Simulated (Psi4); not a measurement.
**BFH2Si (SMILES B[Si]F): a chain of runs**

We compute a structure relaxation (triplet BFH2Si, UPBEh-3c/def2-mSVP), then the energy (doublet BFH2Si+, UPBEh-3c/def2-mSVP), then a structure relaxation (doublet BFH2Si+, UPBEh-3c/def2-mSVP) of BFH2Si and its partners. 

The results are computed with Psi4 1.11.

## Step 1: Starting point

The species is BFH2Si (5 atoms), typed as a triplet with charge 0. As SMILES, `B[Si]F`. The shape comes from GFN2-xTB, which is rough for such elements, and wasn't checked as a minimum. The run starts from this shape.

Bond lengths: B1–Si2 1.877 Å, Si2–F3 1.654 Å, B1–H4 1.171 Å, B1–H5 1.174 Å. Angles: B1–Si2–F3 118.5°, Si2–B1–H4 120.0°, Si2–B1–H5 119.8°, H4–B1–H5 120.2°.

## Step 2: A structure relaxation at UPBEh-3c/def2-mSVP (density fitting) (run 1)

calc.inp reads:

```
memory 1600 MB

molecule {
  0 3
  B
  Si 1 1.877193
  F 2 1.654444 1 118.51625
  H 1 1.170809 2 120.03416 3 179.83302
  H 1 1.173952 4 120.18137 2 179.86359
  units angstrom
}

set reference uks

e_tot, wfn = optimize('pbeh-3c', return_wfn=True)
```

Launch:

```sh
psi4 -i calc.inp -o calc.out -n 1
```

calc.out:

```text
Psi4 1.11 release

gradient() will perform analytic gradient computation.

   => Loading Basis Set <=

    Name: DEF2-MSVP
    Role: ORBITAL
    Keyword: BASIS

   => PBEH3C: Empirical Dispersion <=

        s6 =       1.000000
        s8 =       0.000000
        a1 =       0.486000
        a2 =       4.500000

         ---------------------------------------------------------
                                   SCF
                              UKS Reference
                        1 Threads,   1525 MiB Core
         ---------------------------------------------------------

  ==> Geometry <==

    Molecular point group: c1
    Full point group: C1

    Geometry (in Angstrom), charge = 0, multiplicity = 3:

[... 224 lines left out ...]
    One-Electron Energy =                -734.9525041378502692
[... 335 lines left out ...]
    Two-Electron Energy =                 260.2924619104607586
[... 273 lines left out ...]
    Empirical Dispersion Energy =           0.0015800264114078
[... 262 lines left out ...]
    VV10 Nonlocal Energy =                  0.0000000000000000
[... 262 lines left out ...]
    Total Energy =                       -414.7186494291745475
[... 327 lines left out ...]
    Weights Tolerance      =       1.00E-15
[... 357 lines left out ...]
	  Convergence Criteria     1.00e-06 *    3.00e-04 *             o    1.20e-03 *             o
[... 4 lines left out ...]
Next Geometry in Ang
	Fragment 1 (Ang)

	    B  -0.0000457387   0.4419860916  -1.7518679722
	   Si  -0.0000097090   0.4421553403   0.1818360788
	    F   0.0000206693  -0.9537684668   0.9919269014
	    H  -0.0000665462   1.4925112002  -2.3048546797
	    H  -0.0000598240  -0.6132402451  -2.3031342898

    Final optimized geometry and variables:
    Molecular point group: c1
    Full point group: C1

    Geometry (in Angstrom), charge = 0, multiplicity = 3:

    B
    SI            1    1.933585
    F             2    1.613959      1  120.134663
    H             1    1.187155      2  117.766679      3  179.994376
    H             1    1.190542      4  124.653113      2  179.989680

    Psi4 run time: 0:00:41.50

[set-up sections that repeat, and orbital energies of the middle runs, are left out above]
```

Standard output:

```text
Optimizer: Optimization complete!
```

Wall time 43 s (1 thread of Intel Xeon Platinum 8259CL at 2.50GHz (Skylake/Cascade Lake), shared host); peak memory 0.38 GiB.

The path in brief:

```csv
step,energy from the first frame kept (eV),largest force (eV/Å)
0,0.0000,1.9324
1,-0.0637,0.4092
2,-0.0675,0.1662
3,-0.0576,0.3595
4,-0.0693,0.0528
5,-0.0694,0.0189
6,-0.0694,0.0058
```

After the run. Bond lengths: B1–Si2 1.934 Å, Si2–F3 1.614 Å, B1–H4 1.187 Å, B1–H5 1.191 Å. Angles: B1–Si2–F3 120.1°, Si2–B1–H4 117.8°, Si2–B1–H5 117.6°, H4–B1–H5 124.7°.

## Step 3: The doublet cation: a single-point energy at UPBEh-3c/def2-mSVP (density fitting) (run 2)

job.py reads:

```python
import psi4

psi4.set_memory(1600000000)
psi4.set_num_threads(1)
psi4.core.set_output_file('bfh2si.out', False)

geom = psi4.geometry("""
1 2
B      0.276599     0.717474    -0.107832
Si    -0.882166    -0.820552    -0.282455
F     -0.557847    -2.175963     0.531512
H     -0.001405     1.692366    -0.725598
H      1.219253     0.618447     0.612575
units angstrom
""")

psi4.set_options({
    'reference': 'uks',
})

e_tot = psi4.energy("pbeh-3c")
print(f'total energy {e_tot:.8f} hartree = {e_tot * 27.211386:.5f} eV')
for k, v in sorted(psi4.core.scalar_variables().items()):
    print(f'{k:45s} {v:18.10f}')
```

Launch:

```sh
python job.py
```

bfh2si.out:

```text
=> Loading Basis Set <=

    Name: DEF2-MSVP
    Role: ORBITAL
    Keyword: BASIS

   => PBEH3C: Empirical Dispersion <=

        s6 =       1.000000
        s8 =       0.000000
        a1 =       0.486000
        a2 =       4.500000

         ---------------------------------------------------------
                                   SCF
                              UKS Reference
                        1 Threads,   1525 MiB Core
         ---------------------------------------------------------

  ==> Geometry <==

    Molecular point group: c1
    Full point group: C1

    Geometry (in Angstrom), charge = 1, multiplicity = 2:

[... 90 lines left out ...]
    Weights Tolerance      =       1.00E-15
[... 59 lines left out ...]
   @DF-UKS iter   3:  -414.35628792971255   -2.71701e-01   7.59826e-04 ADIIS/DIIS
[... 4 lines left out ...]
   @DF-UKS iter   8:  -414.35814315793624   -3.59461e-05   2.28313e-05 DIIS
[... 4 lines left out ...]
   @DF-UKS iter  13:  -414.35816139222209    9.26261e-07   9.58060e-07 DIIS
[... 12 lines left out ...]
   @S   Expected:                5.000000000E-01
[... 50 lines left out ...]
    One-Electron Energy =                -726.8790252488938677
[... 4 lines left out ...]
    Total Energy =                       -414.3581613922220868
[... 10 lines left out ...]
Computation Completed

Properties will be evaluated at   0.000000,   0.000000,   0.000000 [a0]

Properties computed using the SCF density matrix

 Multipole Moments:

 ------------------------------------------------------------------------------------
     Multipole            Electronic (a.u.)      Nuclear  (a.u.)        Total (a.u.)
 ------------------------------------------------------------------------------------

 L = 1.  Multiply by 2.5417464519 to convert [e a0] to [Debye]
 Dipole X            :         -1.8610625            1.3847910           -0.4762715
 Dipole Y            :         -2.4531363            3.5166659            1.0635296
 Dipole Z            :         -0.2875655           -0.5106790           -0.7982446
 Magnitude           :                                                    1.4124886

 ------------------------------------------------------------------------------------

	total time  =          8 seconds =       0.13 minutes
```

On the terminal:

```text
total energy -414.35816139 hartree = -11275.25987 eV
CURRENT ENERGY                                   -414.3581613922
CURRENT REFERENCE ENERGY                         -414.3581613922
DD SOLVATION ENERGY                                 0.0000000000
DFT FUNCTIONAL TOTAL ENERGY                      -414.3597585780
DFT TOTAL ENERGY                                 -414.3581613922
DFT VV10 ENERGY                                     0.0000000000
DFT XC ENERGY                                     -20.7417942066
DISPERSION CORRECTION ENERGY                        0.0015971858
GRID ELECTRONS ALPHA                               15.0000374150
GRID ELECTRONS BETA                                14.0000356413
GRID ELECTRONS TOTAL                               29.0000730562
NUCLEAR REPULSION ENERGY                           80.9940218771
ONE-ELECTRON ENERGY                              -726.8790252489
PBEH3C DISPERSION CORRECTION ENERGY                -0.0012550441
PCM POLARIZATION ENERGY                             0.0000000000
PE ENERGY                                           0.0000000000
SCF ITERATION ENERGY                             -414.3581613922
SCF ITERATIONS                                     13.0000000000
SCF TOTAL ENERGY                                 -414.3581613922
TWO-ELECTRON ENERGY                               252.2670390004
XC GRID RADIAL POINTS                              75.0000000000
XC GRID SPHERICAL POINTS                          302.0000000000
XC GRID TOTAL POINTS                           108285.0000000000
```

Run time: 9.9 s. Hardware: 1 thread of Intel Xeon Platinum 8259CL at 2.50GHz (Skylake/Cascade Lake), shared host; peak memory 0.35 GiB.

## Step 4: The doublet cation: a structure relaxation at UPBEh-3c/def2-mSVP (density fitting) (run 3)

job.dat reads:

```
memory 1600 MB

molecule geom {
  1 2
  B      0.52269636     1.35582936    -0.20377295
  Si    -1.66705214    -1.55061855    -0.53376259
  F     -1.05417805    -4.11197413     1.00441211
  H     -0.00265507     3.19810824    -1.37118150
  H      2.30405425     1.16869545     1.15759898
  units bohr
  symmetry c1
}

set {
  reference uks
}

energy_value, wavefunction = optimize("pbeh-3c", return_wfn=True)
```

Launch:

```sh
psi4 -n 1 job.dat job.out
```

job.out:

```text
Psi4 1.11 release

gradient() will perform analytic gradient computation.

   => Loading Basis Set <=

    Name: DEF2-MSVP
    Role: ORBITAL
    Keyword: BASIS

   => PBEH3C: Empirical Dispersion <=

        s6 =       1.000000
        s8 =       0.000000
        a1 =       0.486000
        a2 =       4.500000

         ---------------------------------------------------------
                                   SCF
                              UKS Reference
                        1 Threads,   1525 MiB Core
         ---------------------------------------------------------

  ==> Geometry <==

    Molecular point group: c1
    Full point group: C1

    Geometry (in Bohr), charge = 1, multiplicity = 2:

[... 560 lines left out ...]
   @S   Expected:                5.000000000E-01
[... 808 lines left out ...]
   @DF-UKS iter   2:  -414.38855561653031   -2.73912e-04   2.21396e-04 ADIIS/DIIS
[... 599 lines left out ...]
 Dipole X            :         -1.0607262            1.7849163            0.7241901
[... 762 lines left out ...]
  @DF-UKS Final Energy:  -414.39426481523810
[... 821 lines left out ...]
    Total Energy =                       -414.3946409028994822
[... 800 lines left out ...]
 Dipole Y            :         -2.6561658            3.6605834            1.0044176
[... 908 lines left out ...]
	  Convergence Criteria     1.00e-06 *    3.00e-04 *             o    1.20e-03 *             o
[... 25 lines left out ...]
PsiException: Could not converge geometry optimization in 50 iterations.

psi4.driver.p4util.exceptions.OptimizationConvergenceError: Could not converge geometry optimization in 50 iterations.

Printing out the relevant lines from the Psithon --> Python processed input file:
      units bohr
      symmetry c1
    ""","geom")
    core.IO.set_default_namespace("geom")
    core.set_global_option("REFERENCE", "uks")
--> energy_value, wavefunction = optimize("pbeh-3c", return_wfn=True)

!-------------------------------------------------------------!
!                                                             !
!  Could not converge geometry optimization in 50 iterations. !
!                                                             !
!-------------------------------------------------------------!

    Psi4 run time: 0:04:01.87

[set-up sections that repeat, and orbital energies of the middle runs, are left out above]
```

Run time: 4.1 min. Hardware: 1 thread of Intel Xeon Platinum 8259CL at 2.50GHz (Skylake/Cascade Lake), shared host; peak memory 0.39 GiB.

The run stopped without converging.

## Step 5: What came out

```
                                                     quantity                      value
           run 1, UPBEh-3c/def2-mSVP: total energy at the end              -414.71865 Eh
                     run 1, UPBEh-3c/def2-mSVP: dipole moment                     1.02 D
run 1, UPBEh-3c/def2-mSVP: HOMO energy (highest over α and β)                   -7.08 eV
 run 1, UPBEh-3c/def2-mSVP: LUMO energy (lowest over α and β)                   -2.83 eV
                              run 1, UPBEh-3c/def2-mSVP: ⟨S²⟩                      2.004
                          doublet cation, run 2: total energy              -414.35816 Eh
    doublet cation, run 2: HOMO energy (highest over α and β)                  -13.93 eV
     doublet cation, run 2: LUMO energy (lowest over α and β)                  -11.50 eV
                                  doublet cation, run 2: ⟨S²⟩                      0.762
                                        doublet cation, run 3  no result (not converged)
```

What this shows: The optimisation (run 1, UPBEh-3c/def2-mSVP) took 7 steps and changed the energy by -0.069 eV. 1 of the 3 runs gave no usable result.
